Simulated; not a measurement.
Diatomic LiCl, closed-shell singlet (the spin of the measured ground state).

D_e counts from the fitted minimum to each atom's lowest state at the same level, without counterpoise. The singlet is restricted.

Correlated levels freeze the inner cores; with def2 sets outer-core shells near the valence are correlated too.

Programs: an electronic-structure code (Gaussian orbitals). Each number belongs to the level named beside it.

```tsv
level	bond energy D_e (eV)
SVWN5/def2-TZVPP	(withheld)
PBE/def2-TZVPP	4.732
r2SCAN/def2-TZVPP	4.801
B97M-V/def2-TZVPP	4.929
B3LYP/def2-TZVPP	4.714
CAM-B3LYP/def2-TZVPP	4.760
wB97M-V/def2-TZVPP	4.927
CCSD(T)/def2-TZVPP	4.624
CCSD(T)/def2-QZVPP	4.837
```

### Question
Fill in the missing entries.

### Answer

- SVWN5/def2-TZVPP, bond energy D_e (eV): 5.217

The program is a quantum-chemistry and plane-wave code.
